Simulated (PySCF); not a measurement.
**Two-dimensional NMR puzzle**

Compound of formula C$_{3}$H$_{7}$NO$_{2}$. Correlations simulated from computed shifts and the bond graph:

HSQC (one-bond C–H):
```
  δH    δC
4.19  80.9
2.01  25.8
0.94  13.1
```

COSY cross peaks (H two or three bonds apart, from the bond graph; peaks can be absent where the dihedral angle is near 90°):
```
  δH    δH
4.19  2.01
2.01  0.94
```

HMBC (two and three bonds, from the bond graph):
```
  δH          δC
4.19  25.8, 13.1
2.01  80.9, 13.1
0.94  80.9, 25.8
```

Theory: GIAO B97-2/pcSseg-2 shieldings, coordinates at the PBE0-D3(BJ)/def2-TZVP level, in PySCF (relativity neglected, no solvent model, one averaged value for each set of equivalent atoms, a single conformation).

δ = σ(ref) − σ, references computed at the same level: ¹H and ¹³C vs TMS.

Exchangeable hydrogens are left out of these lists.

Q: Which molecule is this?

A: SMILES CCC[N+](=O)[O-].

Numbering as in the mapped SMILES `[CH3:1][CH2:2][CH2:3][N+:4](=[O:5])[O-:6]`; H(Xn) means a hydrogen on atom n.

1. δC 80.9 is C3, an sp3 CH2 bonded to N (δH 4.19).
2. δC 25.8 is C2, an sp3 CH2 (δH 2.01).
3. δC 13.1 is C1, a methyl carbon (δH 0.94).
4. COSY links 4.19–2.01, 2.01–0.94.

The data come from this structure; uniqueness wasn't tested.

Shifts are as computed. Against solution values, carbons near 30 ppm lie about +3 ppm off and those near 130 ppm about +7 ppm. Of 1211 compounds with measured shifts, 218 miss one by over three times the rms of a fit or turn the order of signals round; such compounds aren't used in these exercises.

The B97-2/pcSseg-2 NMR shielding run behind this (13 atoms in its input) needed 38 s on one thread of Arm Neoverse V1, with a peak memory of 1.3 GiB. The host was shared with other jobs, which can slow a run.
